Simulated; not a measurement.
C₄H₃N, SMILES N#CC1C=C1, vertical energies of changing the electron count

Computed with an electronic-structure code, Python API.

The cells in order, each with its output:

**Cell 1**
```python
import dft as az
```

**Cell 2**
```python
def energy(molecule, charge=0, unpaired=0):
    calc = (
        molecule.calculation()
        .basis(gaussian="def2-SVP")
        .functional("PBE", dispersion="d4")
    )
    if charge:
        calc = calc.charge(charge)
    if unpaired:
        calc = calc.spin("collinear", total=unpaired)
    report = calc.run().report
    if report["published_state_doubts"]:
        print("  doubts:", report["published_state_doubts"])
    return report["free_energy_ev"]

GEOMETRY = """
N     2.57330   -0.48770   -0.63080
C     1.51200   -0.34430   -0.18430
C     0.20140   -0.17230    0.38320
C    -0.72640    0.87900    0.05110
C    -1.04590   -0.32440   -0.32200
H     0.15450   -0.48200    1.42220
H    -0.94930    1.91610    0.09000
H    -1.71950   -0.98440   -0.80940
"""
```

**Cell 3**
```python
mol = az.Crystal.molecule()
for line in GEOMETRY.strip().splitlines():
    symbol, *xyz = line.split()
    mol = mol.atom(symbol, [float(v) for v in xyz])
```

**Cell 4**
```python
parent = energy(mol, 0, 0)
cation = energy(mol, 1, 1)
print(f"E(N)   = {parent:.5f} eV")
print(f"E(N-1) = {cation:.5f} eV  (1 unpaired)")
print(f"vertical ionisation energy {cation - parent:.3f} eV")
```
Output:
```text
E(N)   = -5672.12297 eV
E(N-1) = -5661.79403 eV  (1 unpaired)
vertical ionisation energy 10.329 eV
```

At this unrelaxed geometry removing an electron costs 10.33 eV.

Notes:
- Total energies depend on the basis set; only differences at equal settings carry meaning.
- The geometry is a force-field or estimated start, not a minimum of this method, and the basis set is short of its limit. All parts are taken at fixed geometry, without zero-point energy. At an unrelaxed start these energies can be a whole eV from those at the minimum, and a small affinity can change sign.
- Finished in 8.3 s on 1 thread of Arm Neoverse V1, with other jobs on the host, peak memory 0.2 GiB.
